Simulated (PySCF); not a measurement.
PySCF input:

```python
from pyscf import gto, scf, mp, cc as ccmod

mol = gto.M(
    atom='''
    C    -0.02414292    1.12315603    0.01877293
    S     0.01525850   -0.70984264   -0.01186463
    H    -1.05021111    1.51794223    0.00835545
    H     0.46073541    1.53526110    0.91534586
    H     0.49019726    1.56534275   -0.84650488
    ''',
    basis='cc-pvdz',
    charge=-1,
    spin=0,
    verbose=4,
)

mf = scf.RHF(mol)
mf.conv_tol = 1e-10
mf.max_cycle = 100
mf.kernel()
mp2 = mp.MP2(mf, frozen=6).run()
cc = ccmod.CCSD(mf, frozen=6)
cc.max_cycle = 100
cc.kernel()
et = cc.ccsd_t()
print(f'E(CCSD(T)) = {cc.e_tot + et:.9f}')
```

Question: What final total energy does it print?

Answer: -437.45084 Eh (CCSD(T)/cc-pVDZ).
